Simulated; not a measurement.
CH$_{3}$Cl, triplet, at the geometry of the source list (a higher spin typed on purpose: for a closed-shell molecule this is an excited state), atoms displaced at random by about 0.08 Å a coordinate; the program with R2SCAN/def2-SVP, gradient.

Input for the program:
Input:
```yaml
crystal:
  periodic: [false, false, false]
  atoms:
    - {symbol: C, position_ang: [-0.23157436, 0.04089890, -0.00692465]}
    - {symbol: Cl, position_ang: [1.66664859, 0.12358669, 0.03894807]}
    - {symbol: H, position_ang: [-0.40947291, -0.62935918, -0.77177460]}
    - {symbol: H, position_ang: [-0.57131393, -0.40318717, 0.93741881]}
    - {symbol: H, position_ang: [-0.45569468, 1.03819647, -0.15051964]}
basis:
  gaussian:
    orbitals: def2-SVP
hamiltonian:
  xc: r2scan
magnetization: {spin_polarized: true, initial_magnetization: 2}
output: {forces: true}
```

It wrote (shortened):

```
Functional definition: r2SCAN
527 factors; their error is unknown
mean field evaluation 1: about -13589.1010 eV, gradient 3.6e1 eV
mean field evaluation 2: about -13574.4931 eV, gradient 5.5e1 eV
mean field evaluation 4: about -13595.9191 eV, gradient 2.9e0 eV
mean field evaluation 8: about -13595.9697 eV, gradient 4.2e-2 eV
mean field evaluation 16: about -13595.9477 eV, gradient 7.7e-3 eV
mean field evaluation 32: about -13595.9477 eV, gradient 1.9e-5 eV
mean field -13595.94774350 eV, -499.6418639091 hartree, gradient 2.6e-7 eV, S^2 2.005676; 3 other end points of the search recorded, 0 dependent functions left out
the calculation of the forces begins
reference -13595.94775002 eV, -499.6418641488 hartree; 14, 12 occupied and 33, 35 virtual orbitals, 527 factors
Total energy: -13595.94775002 eV, -499.6418641488 hartree
Atom 0 at    -0.231574     0.040899    -0.006925 Å, force    -5.417996    -0.559055     1.812091 eV/Å
Atom 1 at     1.666649     0.123587     0.038948 Å, force     7.168483     0.131978     0.212440 eV/Å
Atom 2 at    -0.409473    -0.629359    -0.771775 Å, force    -0.571651    -1.805137    -2.068900 eV/Å
Atom 3 at    -0.571314    -0.403187     0.937419 Å, force    -0.191046    -0.036755     0.292997 eV/Å
Atom 4 at    -0.455695     1.038196    -0.150520 Å, force    -0.987790     2.268969    -0.248628 eV/Å
Dipole moment:     0.067448    -0.020446     0.012986 e Å
```
